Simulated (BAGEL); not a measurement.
# SiH2 (SMILES [SiH2]) at CASPT2(6,6)/6-31G(d) (density fitting with qzvpp-jkfit, spherical functions)

Aim: the vertical ionisation energy of SiH2 at CASPT2(6,6)/6-31G* (density fitting with qzvpp-jkfit, spherical functions), from 2 runs. 

The results are computed with BAGEL 1.2.2.

5 further runs of the same task are left out: 5 set aside as unsound or not needed.

### Step 1. The system as given

SiH2 has 3 atoms, charge 0, and is taken as a singlet. As SMILES, `[SiH2]`. The shape is that of a PBE0-D4/def2-TZVP optimisation.

Bond lengths: Si1–H2 1.525 Å, Si1–H3 1.525 Å. Angles: H2–Si1–H3 91.2°.

### Step 2. The energy at CASPT2(6,6)/6-31G(d) (density fitting with qzvpp-jkfit, spherical functions)

The input, caspt2.json:

```json
{ "bagel" : [

{
  "title" : "molecule",
  "basis" : "6-31gs.json",
  "df_basis" : "qzvpp-jkfit",
  "angstrom" : "true",
  "geometry" : [
    { "atom" : "Si", "xyz" : [      -0.491200,       0.468600,      -0.213600 ] },
    { "atom" : "H", "xyz" : [       0.840300,       0.578600,       0.522500 ] },
    { "atom" : "H", "xyz" : [      -0.349100,      -1.047200,      -0.308900 ] }
  ]
},

{ "title" : "hf" },

{ "title" : "casscf", "nstate" : 1, "nact" : 6, "nclosed" : 5, "maxiter" : 200, "natocc" : "true" },

{ "title" : "print", "file" : "orbitals.molden", "orbitals" : "true" },

{ "title" : "smith", "method" : "caspt2", "ms" : "true", "xms" : "true", "sssr" : "true", "shift" : 0.0, "ncore" : 5 }

]}
```

The basis set 6-31G* is read from a file made from the Basis Set Exchange's data (not shown).

Command:

```console
$ BAGEL_NUM_THREADS=1 BAGEL caspt2.json > caspt2.out
```

Output:

```text
* using 1 threads per process

  ===============================================================
  ===============================================================

  *** Geometry ***

  { "atom" : "Si", "xyz" : [     -0.928233,      0.885526,     -0.403646 ] },
  { "atom" : "H", "xyz" : [      1.587937,      1.093396,      0.987382 ] },
  { "atom" : "H", "xyz" : [     -0.659703,     -1.978921,     -0.583736 ] },

  Number of auxiliary basis functions:      164

  Since a DF basis is specified, we compute 2- and 3-index integrals:
    o Being stored without compression. Storage requirement is 0.001 GB

  Number of basis functions:       22
  Number of electrons      :       16

    * METHOD: MOLECULE                             0.02

  *** RHF ***

  === Nuclear Repulsion ===
     9.9562460366

      * DIIS with orbital gradients will be used.

[... 6 lines left out ...]
    * SCF iteration converged.
[... 1 line left out ...]
    * Permanent dipole moment:
[... 22 lines left out ...]
    * Second-order optimization converged. *
[... 11 lines left out ...]
     * ci vector, state   0, <S^2> = -0.0000
[... 5 lines left out ...]
    * METHOD: CASSCF                               0.25

    * METHOD: PRINT                                0.00

  === SMITH program ===

    * freezing 5 orbitals

    * Approximate memory requirement for SMITH calulation per MPI process:
      o Storage requirement for T-amplitude, lambda, and residual is 0.00 GB
      o Storage requirement for MO integrals is 0.00 GB
    * Calculating and saving rdm4f

    * Zeroth order energy : state  0       -2.7842613984

    * CASPT2 iteration is performed using redundant basis

      ---- iteration ----

        0    -0.03409647     0.01064987      0.01
        1    -0.03479841     0.00133479      0.01
        2    -0.03481841     0.00019051      0.01
        3    -0.03481874     0.00003053      0.01
        4    -0.03481875     0.00000546      0.01
        5    -0.03481875     0.00000077      0.01

      -------------------

    * CASPT2 energy : state  0     -290.0817333628
        reference weight              0.9825483436

    * METHOD: SMITH                                0.14

  ===============================================================
```

Wall time 0.58 s (1 thread of Arm Neoverse V1, shared host).

### Step 3. The doublet cation

The input, input.json:

```json
{ "bagel" : [

{
  "title" : "molecule",
  "basis" : "6-31gs.json",
  "df_basis" : "qzvpp-jkfit",
  "angstrom" : true,
  "geometry" : [
    { "atom" : "Si", "xyz" : [      -0.491200,       0.468600,      -0.213600 ] },
    { "atom" : "H", "xyz" : [       0.840300,       0.578600,       0.522500 ] },
    { "atom" : "H", "xyz" : [      -0.349100,      -1.047200,      -0.308900 ] }
  ]
},

{ "title" : "hf", "charge" : 2 },

{ "title" : "casscf", "nstate" : 1, "nact" : 6, "nclosed" : 5, "charge" : 1, "nspin" : 1, "maxiter" : 200, "natocc" : true },

{ "title" : "print", "file" : "orbitals.molden", "orbitals" : true },

{ "title" : "smith", "method" : "caspt2", "ms" : true, "xms" : true, "sssr" : true, "shift" : 0.0, "ncore" : 5 }

]}
```

The basis set 6-31G* is read from a file made from the Basis Set Exchange's data (not shown).

Command:

```console
$ BAGEL_NUM_THREADS=1 BAGEL input.json > input.out
```

Output:

```text
* using 1 threads per process

  ===============================================================
  ===============================================================

  *** Geometry ***

  { "atom" : "Si", "xyz" : [     -0.928233,      0.885526,     -0.403646 ] },
  { "atom" : "H", "xyz" : [      1.587937,      1.093396,      0.987382 ] },
  { "atom" : "H", "xyz" : [     -0.659703,     -1.978921,     -0.583736 ] },

  Number of auxiliary basis functions:      164

  Since a DF basis is specified, we compute 2- and 3-index integrals:
    o Being stored without compression. Storage requirement is 0.001 GB

  Number of basis functions:       22
  Number of electrons      :       16

    * METHOD: MOLECULE                             0.02

  *** RHF ***

  === Nuclear Repulsion ===
     9.9562460366

      * DIIS with orbital gradients will be used.

[... 6 lines left out ...]
    * SCF iteration converged.
[... 1 line left out ...]
    * Permanent dipole moment:
[... 22 lines left out ...]
    * Second-order optimization converged. *
[... 11 lines left out ...]
     * ci vector, state   0, <S^2> = 0.7500
[... 6 lines left out ...]
    * METHOD: CASSCF                               1.83

    * METHOD: PRINT                                0.00

  === SMITH program ===

    * freezing 5 orbitals

    * Approximate memory requirement for SMITH calulation per MPI process:
      o Storage requirement for T-amplitude, lambda, and residual is 0.00 GB
      o Storage requirement for MO integrals is 0.00 GB
    * Calculating and saving rdm4f

    * Zeroth order energy : state  0       -3.7430149229

    * CASPT2 iteration is performed using redundant basis

      ---- iteration ----

        0    -0.02384850     0.00613952      0.01
        1    -0.02417672     0.00078156      0.01
        2    -0.02418558     0.00010870      0.01
        3    -0.02418570     0.00001390      0.01
        4    -0.02418570     0.00000280      0.01
        5    -0.02418570     0.00000030      0.01

      -------------------

    * CASPT2 energy : state  0     -289.7522880936
        reference weight              0.9875377361

    * METHOD: SMITH                                0.14

  ===============================================================
```

Wall time 2.1 s (1 thread of Arm Neoverse V1, shared host).

### Step 4. Summary of results

At CASPT2(6,6)/6-31G* (density fitting with qzvpp-jkfit, spherical functions), 5 core orbitals frozen:

| quantity | value |
| --- | --- |
| singlet SiH2: total energy | -290.08173 Eh |
| doublet cation: total energy | -289.75229 Eh |
| vertical ionisation energy (to the doublet cation) | 8.965 eV |

Removing an electron at fixed nuclei costs 8.96 eV (207 kcal/mol).
